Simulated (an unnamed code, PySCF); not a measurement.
Noncovalent pair: H2O (SMILES O) (first 3 atoms) with H2O (SMILES O); geometry from B3LYP-D3(BJ)/def2-TZVP.
(charge 0, multiplicity 1):
```xyz
6

O     -0.09234     0.24595     0.60455
H      0.77792     0.27314     0.19175
H     -0.55069    -0.49809     0.19859
O      0.26954    -0.36821     3.41193
H      0.10934    -0.09216     2.49524
H     -0.12613     0.31726     3.95810
```

Counterpoise-corrected where a basis set is named; no monomer relaxation.

Frozen-core correlation. CBS: X⁻³ extrapolation of the correlation energy, Hartree–Fock from the larger set.

Run with the unnamed code; PySCF for the dispersion terms.

PBE/def2-TZVPPD gives -5.03 kcal/mol for the interaction energy.

How do the other levels lie against it? Give each less PBE: PBE-D3(BJ)/def2-TZVPPD, r2SCAN/def2-TZVPPD, B3LYP/def2-TZVPPD, wB97M-V/def2-TZVPPD, B2PLYP/def2-TZVPPD, MP2/CBS(aug-cc-pVTZ, aug-cc-pVQZ), MP2/CBS(aug-cc-pVTZ, aug-cc-pVQZ) + ΔCCSD(T)/aug-cc-pVTZ.

PBE-D3(BJ)/def2-TZVPPD -0.42; r2SCAN/def2-TZVPPD -0.20; B3LYP/def2-TZVPPD 0.46; wB97M-V/def2-TZVPPD -0.01; B2PLYP/def2-TZVPPD 0.30; MP2/CBS(aug-cc-pVTZ, aug-cc-pVQZ) -0.02; MP2/CBS(aug-cc-pVTZ, aug-cc-pVQZ) + ΔCCSD(T)/aug-cc-pVTZ -0.05 kcal/mol. 2 of 7 lie above PBE; the widest gap is to B3LYP/def2-TZVPPD.
